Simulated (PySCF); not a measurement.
## SMILES C1=CC=CC=[O+]1, [C5H5O]+, charge +1

Molfile (atoms numbered from 1):
```
C5H5O
     RDKit          3D

 11 11  0  0  0  0  0  0  0  0999 V2000
   -0.3841    1.1203    0.0220 C   0  0  0  0  0  0  0  0  0  0  0  0
   -1.2933    0.0671    0.0265 C   0  0  0  0  0  0  0  0  0  0  0  0
   -0.8031   -1.2081   -0.0034 C   0  0  0  0  0  0  0  0  0  0  0  0
    0.4954   -1.4402   -0.0342 O   0  0  0  0  0  0  0  0  0  0  0  0
    1.3769   -0.4586   -0.0396 C   0  0  0  0  0  0  0  0  0  0  0  0
    0.9802    0.8488   -0.0114 C   0  0  0  0  0  0  0  0  0  0  0  0
   -0.7362    2.1454    0.0435 H   0  0  0  0  0  0  0  0  0  0  0  0
   -2.3627    0.2282    0.0520 H   0  0  0  0  0  0  0  0  0  0  0  0
   -1.3896   -2.1179   -0.0027 H   0  0  0  0  0  0  0  0  0  0  0  0
    2.3985   -0.8154   -0.0657 H   0  0  0  0  0  0  0  0  0  0  0  0
    1.7247    1.6336   -0.0162 H   0  0  0  0  0  0  0  0  0  0  0  0
  1  2  2  0
  2  3  1  0
  3  4  2  0
  4  5  1  0
  5  6  2  0
  6  1  1  0
  1  7  1  0
  2  8  1  0
  3  9  1  0
  5 10  1  0
  6 11  1  0
M  CHG  1   4   1
M  END
```

Method: TDDFT CAM-B3LYP/def2-TZVPD excited states, vertical, gas phase in PySCF 2.14.0. Geometry: PBE0-D3(BJ)/def2-TZVP.

Question: How strongly do the lowest singlets absorb one photon, and two photons of half the energy?

Answer: δ for parallel linear polarisation; σ at the peak of a Lorentzian of half width 0.1 eV, single beam; Ω is circular over linear.
```
state  E (eV)      f  photon λ (nm)  δ (au)  σ (GM)     Ω                                main
   S1    5.31  0.143            467    2.04    0.02  1.50                      HOMO→LUMO 0.94
   S2    6.20  0.003            400    <0.1    0.00     –                    HOMO−2→LUMO 0.99
   S3    6.47  0.010            383    43.4    0.67  1.10  HOMO−1→LUMO 0.69, HOMO→LUMO+1 0.30
   S4    7.14  0.000            347    <0.1    0.00     –                    HOMO−3→LUMO 0.98
   S5    7.66  0.497            324    1.36    0.03  0.75  HOMO→LUMO+1 0.67, HOMO−1→LUMO 0.29
   S6    7.87  0.000            315    <0.1    0.00     –                  HOMO−2→LUMO+1 0.95
```

Among these, the strongest one-photon state is S5, the strongest two-photon state S3.

The PySCF run behind this (11 atoms in its input) needed 39 s on one thread of Arm Neoverse V2. The host was shared with other jobs, which can slow a run.
